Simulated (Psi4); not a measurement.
# BSiH4F (SMILES FB[SiH3]) at wB97M-V/6-311+G(d,p)

What is the vertical ionisation energy of BSiH4F at wB97M-V/6-311+G**? Input form: a Python script.

The calculation is run with Psi4 1.11.

### Step 1. The molecule

BSiH4F has 7 atoms, charge 0, and is taken as a singlet. As SMILES, `FB[SiH3]`. The coordinates come from a PBE0-D4/def2-TZVP relaxation.

Bond lengths: F1–B2 1.321 Å, B2–Si3 2.035 Å, B2–H4 1.203 Å, Si3–H5 1.490 Å, Si3–H6 1.491 Å, Si3–H7 1.487 Å. Angles: F1–B2–Si3 121.0°, F1–B2–H4 116.1°, Si3–B2–H4 122.9°, B2–Si3–H5 109.0°, B2–Si3–H6 108.5°, B2–Si3–H7 113.6°, H5–Si3–H6 107.5°, H5–Si3–H7 109.1°, H6–Si3–H7 109.0°.

### Step 2. A single-point energy at wB97M-V/6-311+G(d,p)

bfh4si.xyz

```xyz
7
BFH4Si
F     -1.379400    -1.601500     0.571800
B     -0.186700    -1.168700     0.204000
Si     0.146300     0.805600    -0.161100
H      0.673400    -2.004900     0.107300
H      0.733100     0.954500    -1.522300
H      1.152900     1.303800     0.818800
H     -1.078400     1.642900    -0.064200
```

run.py

```python
import psi4

psi4.set_memory(1600000000)
psi4.set_num_threads(1)
psi4.set_output_file('run.log', False)

with open('bfh4si.xyz') as f:
    atoms = ''.join(f.readlines()[2:])
m = psi4.geometry('0 1\n' + atoms + 'symmetry c1\nno_reorient\nno_com')

options = {'basis': '6-311+G**', 'reference': 'rks', 'puream': True, 'e_convergence': 1e-09, 'd_convergence': 1e-08, 'scf_type': 'pk', 'dft_radial_points': 99, 'dft_spherical_points': 590}
psi4.set_options(options)

result, w = psi4.energy('wb97m-v', return_wfn=True)
print(f'wb97m-v energy: {result:.10f} Eh')
```

Started as:

```sh
python run.py
```

run.log:

```text
[...]
  Running in c1 symmetry.
[...]
  Nuclear repulsion =   88.522540681025205
[...]
  Multiplicity = 1
[...]
  Nalpha       = 16
  Nbeta        = 16
[...]
    Number of basis functions: 98
[...]
   @RKS iter   1:  -416.52354340013778   -7.64261e-01   4.10712e-03 ADIIS/DIIS
[...]
   @RKS iter  10:  -416.57877606693847   -1.51772e-11   7.08947e-09 DIIS
[...]
    Orbital Energies [Eh]
    ---------------------
    Doubly Occupied:
       1A    -66.394284     2A    -24.931271     3A     -6.972561
       4A     -5.436154     5A     -3.750255     6A     -3.750115
       7A     -3.749528     8A     -1.368466     9A     -0.699708
      10A     -0.655523    11A     -0.600406    12A     -0.587466
      13A     -0.526960    14A     -0.448004    15A     -0.445613
      16A     -0.383207
[...]
  @RKS Final Energy:  -416.57877606693847
   => Energetics <=
    Nuclear Repulsion Energy =             88.5225406810252053
    One-Electron Energy =                -751.7467950969304411
    Two-Electron Energy =                 273.8418251533138914
    DFT Exchange-Correlation Energy =     -27.3289099591830329
    Empirical Dispersion Energy =           0.0000000000000000
    VV10 Nonlocal Energy =                  0.1325631548358381
    Total Energy =                       -416.5787760669384738
[...]
 Multipole Moments:
 ------------------------------------------------------------------------------------
     Multipole            Electronic (a.u.)      Nuclear  (a.u.)        Total (a.u.)
 ------------------------------------------------------------------------------------
 L = 1.  Multiply by 2.5417464519 to convert [e a0] to [Debye]
 Dipole X            :         18.7787802          -18.5550319            0.2237484
 Dipole Y            :         13.4045246          -13.3836073            0.0209172
 Dipole Z            :         -6.2073240            6.1423658           -0.0649582
 Magnitude           :                                                    0.2339240
[...]
```

The script printed:

```text
wb97m-v energy: -416.5787760669 Eh
```

Wall time 2.2 min (1 thread of Intel Xeon Platinum 8124M at 3.00GHz (Skylake/Cascade Lake), shared host); peak memory 0.95 GiB.

### Step 3. The doublet cation

calc.py

```python
import psi4

psi4.set_memory(1600000000)
psi4.set_num_threads(1)
psi4.set_output_file('run.log', False)

geom = psi4.geometry("""
1 2
F     -2.60668822    -3.02639639     1.08054540
B     -0.35281187    -2.20852292     0.38550413
Si     0.27646693     1.52236337    -0.30443488
H      1.27254157    -3.78871191     0.20276761
H      1.38535822     1.80374359    -2.87673008
H      2.17866525     2.46382492     1.54730775
H     -2.03788065     3.10463105    -0.12132042
units au
symmetry c1
""")

options = {'reference': 'uks', 'puream': True, 'e_convergence': 1e-09, 'd_convergence': 1e-08, 'scf_type': 'pk', 'dft_radial_points': 99, 'dft_spherical_points': 590, 'maxiter': 200}
psi4.set_options(options)

result = psi4.energy("wb97m-v/6-311+G**")
print(f'total energy {result:.8f} hartree = {result * 27.211386:.5f} eV')
```

Started as:

```sh
python calc.py
```

run.log:

```text
[...]
  Running in c1 symmetry.
[...]
  Nuclear repulsion =   88.522540667426682
[...]
  Multiplicity = 2
[...]
  Nalpha       = 16
  Nbeta        = 15
[...]
    Number of basis functions: 98
[...]
   @UKS iter   1:  -416.14533933268984   -3.86052e-01   3.32960e-03 DIIS/ADIIS
[...]
   @UKS iter  14:  -416.18456970598146   -1.36993e-11   5.82537e-09 DIIS
[...]
   @S^2 Observed:                7.525174029E-01
[...]
    Orbital Energies [Eh]
    ---------------------
    Alpha Occupied:
       1A    -66.659682     2A    -25.215652     3A     -7.280983
       4A     -5.700275     5A     -4.019867     6A     -4.011818
       7A     -4.011644     8A     -1.641021     9A     -0.972844
      10A     -0.912920    11A     -0.878280    12A     -0.849497
      13A     -0.802456    14A     -0.674796    15A     -0.674186
      16A     -0.673011
    Alpha Virtual:
      17A     -0.246650    18A     -0.144037    19A     -0.117730
      20A     -0.110972    21A     -0.086906    22A     -0.082728
      23A     -0.081342    24A     -0.075086    25A     -0.051904
[...]
  @UKS Final Energy:  -416.18456970598146
   => Energetics <=
    Nuclear Repulsion Energy =             88.5225406674266821
    One-Electron Energy =                -743.3292333386461905
    Two-Electron Energy =                 265.6404055273039830
    DFT Exchange-Correlation Energy =     -27.1479079393224900
    Empirical Dispersion Energy =           0.0000000000000000
    VV10 Nonlocal Energy =                  0.1296253772565184
    Total Energy =                       -416.1845697059814597
[...]
 Multipole Moments:
 ------------------------------------------------------------------------------------
     Multipole            Electronic (a.u.)      Nuclear  (a.u.)        Total (a.u.)
 ------------------------------------------------------------------------------------
 L = 1.  Multiply by 2.5417464519 to convert [e a0] to [Debye]
 Dipole X            :         -2.6839184            3.5563679            0.8724495
 Dipole Y            :         -4.8740734            4.9902124            0.1161390
 Dipole Z            :          1.3591617           -1.5964849           -0.2373232
 Magnitude           :                                                    0.9115803
[...]
```

The script printed:

```text
total energy -416.18456971 hartree = -11324.95897 eV
```

Wall time 3.2 min (1 thread of Intel Xeon Platinum 8124M at 3.00GHz (Skylake/Cascade Lake), shared host); peak memory 0.95 GiB.

### Step 4. Outcome

At wB97M-V/6-311+G**:

```
                                          quantity          value
                      singlet BSiH4F: total energy  -416.57878 Eh
                     singlet BSiH4F: dipole moment         0.59 D
                       singlet BSiH4F: HOMO energy      -10.43 eV
                       singlet BSiH4F: LUMO energy        0.13 eV
                     singlet BSiH4F: HOMO–LUMO gap       10.55 eV
                      doublet cation: total energy  -416.18457 Eh
doublet cation: HOMO energy (highest over α and β)      -18.11 eV
 doublet cation: LUMO energy (lowest over α and β)      -11.08 eV
                              doublet cation: ⟨S²⟩          0.753
vertical ionisation energy (to the doublet cation)      10.727 eV
```

What this shows: Removing an electron at fixed nuclei costs 10.73 eV (1035 kJ/mol). The negative HOMO energy of the first species, 10.43 eV, lies 0.30 eV below that difference.
